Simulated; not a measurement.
Which is lower?

The two ends of one reaction step of C$_{2}$H$_{5}$ClO, closed shell (PBE0-D4/def2-TZVP).

A:

O1  (-0.650, -1.206, -0.829)
C2  (0.003, 0.031, -0.728)
H3  (-0.637, 0.857, -1.066)
H4  (0.869, -0.016, -1.395)
C5  (0.500, 0.318, 0.667)
Cl6  (-0.876, 0.434, 1.806)
H7  (1.033, 1.268, 0.713)
H8  (1.138, -0.486, 1.032)
H9  (-1.380, -1.199, -0.201)
(Å)

B:

O1  (-0.543, -2.264, -0.269)
C2  (0.200, 1.037, -0.701)
H3  (-0.814, 1.013, -1.078)
H4  (1.010, 1.173, -1.407)
C5  (0.477, 0.916, 0.586)
Cl6  (-0.731, 0.700, 1.794)
H7  (1.480, 0.943, 0.991)
H8  (-0.001, -1.482, -0.413)
H9  (-1.078, -2.038, 0.496)
(Å)

Computed with an electronic-structure code (basis: def2-TZVPP); correlated methods freeze the cores. B3LYP uses VWN-RPA correlation.

Question: Which structure is lower at CCSD(T), and by how much? (Judge from chemistry; the value comes from the calculation.)

Answer: The calculation gives: A, by 12.37 kcal/mol (electronic energy, against the other). By their contacts, A is C₂H₅ClO (OCCCl) and B is a complex of C₂H₃Cl (C=CCl) + H₂O.

All methods give the same order:

```csv
method,E(B) − E(A) (kcal/mol)
SPW92,19.73
PBE-D4,12.96
BLYP-D4,8.83
r2SCAN-D4,13.96
B97M-V,13.15
PBE0-D4,15.81
B3LYP-D4,11.56
r2SCAN0-D4,16.00
BHLYP-D4,14.65
CAM-B3LYP-D4,14.25
wB97X-V,16.53
wB97M-V,13.89
B2PLYP,11.79
PBE-QIDH,16.66
RPA on PBE,12.93
HF,13.63
MP2,12.65
CCSD,13.06
CCSD(T),12.37
```

The T1 diagnostic stays at or below 0.010.

For scale, one of the runs: CCSD(T)/def2-TZVPP, 205 basis functions, launched by `dft run in.yaml --threads 4 --pin off --events-out ev --progress --plain --max-ram 9574MiB`. The run took 13 s on 4 CPU threads of an Intel Xeon 6975P-C (shared host), with 2.9 GiB of host memory at its peak.
